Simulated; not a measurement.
Input file for the program: R-PBE0/def2-TZVPPD on CH3Cl (SMILES CCl) with ghost functions. Files ending in .json are basis or fitting sets from the Basis Set Exchange.

Input:
```yaml
crystal:
  periodic: [false, false, false]
  atoms:
    - {symbol: C, position_ang: [-0.55578178, 0.98151363, 3.33463300]}
    - {symbol: Cl, position_ang: [0.92292537, -0.04130708, 3.20544274]}
    - {symbol: H, position_ang: [-0.31787789, 1.83206588, 3.96552222]}
    - {symbol: H, position_ang: [-0.82206040, 1.29802716, 2.33078980]}
    - {symbol: H, position_ang: [-1.34005155, 0.37789124, 3.78045524]}
basis:
  gaussian:
    orbitals: def2-TZVPPD.json
    ghost_atoms:
      - {symbol: C, position_ang: [-0.52141351, -0.45723633, -0.31723253]}
      - {symbol: O, position_ang: [0.13506184, 0.73318891, 0.09352911]}
      - {symbol: H, position_ang: [0.16233157, -1.15025171, -0.81906902]}
      - {symbol: H, position_ang: [-1.29800949, -0.16694498, -1.02376065]}
      - {symbol: H, position_ang: [-0.99145332, -0.97866530, 0.52415896]}
      - {symbol: H, position_ang: [0.79730805, 0.49673211, 0.75477894]}
hamiltonian:
  xc: {name: PBE0}
scf: {lower_state_search: off}
```

Output:

```
WARN dft: RAYON_NUM_THREADS=1 ignored (pool sized by the plan → 1); use --threads N
Functional definition: PBE0
these checks for a lower state are left out or cut short: stability, starts, cluster_reference, orbital_swaps, neighbouring_geometries, increment
integrals: 0.21 GiB planned
1231 factors; their error is unknown
mean field: 1.74 GiB planned
mean field evaluation 1: about -13601.1557 eV, gradient 3.5e1 eV
mean field evaluation 2: about -13599.9299 eV, gradient 4.0e1 eV
mean field evaluation 4: about -13603.9515 eV, gradient 8.3e-1 eV
mean field evaluation 8: about -13603.9765 eV, gradient 3.7e-1 eV
mean field evaluation 16: about -13603.9767 eV, gradient 6.0e-6 eV
mean field -13603.97668446 eV, -499.9369220472 hartree, gradient 6.0e-6 eV, S^2 0.000000; 0 other end points of the search recorded, 0 dependent functions left out
reference -13603.97672285 eV, -499.9369234581 hartree; 13, 13 occupied and 271, 271 virtual orbitals, 1231 factors
Total energy: -13603.97672285 eV, -499.9369234581 hartree
Checks for a lower state left out: stability, starts, cluster_reference, orbital_swaps, neighbouring_geometries, increment
```

The calculation finished and met its thresholds.

Cost: about 4 core-seconds (a rough figure).
